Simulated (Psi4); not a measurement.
The Psi4 input:
```
memory 2 GB

molecule mol {
0 2
O    -0.058927    1.356331   -0.113228
C    -0.028635    0.025655    0.354399
H     0.820633    1.739215   -0.027336
H     0.140125    0.025155    1.453249
C    -1.320281   -0.614142    0.060291
C     1.147960   -0.758833   -0.272589
H     1.050980   -0.752151   -1.355337
H    -2.037394   -0.100867   -0.545019
H     2.097487   -0.301894    0.002915
H    -1.532648   -1.589913    0.446335
H     1.137967   -1.786270    0.078409
}

set {
  basis sto-3g
  reference uks
}

energy('pbe0')
print_variables()
```

Q: Give the dipole moment at the level PBE0/STO-3G in Psi4 1.11.

A: 1.40 D

Q: Give the nuclear repulsion energy at the level PBE0/STO-3G.

A: 127.0763 Eh

Q: Give the <S^2> at the level PBE0/STO-3G.

A: 0.755

Q: Predict the number of basis functions from PBE0/STO-3G.

A: 27

These values belong to the state on which the SCF converged, which isn't shown to be the lowest.
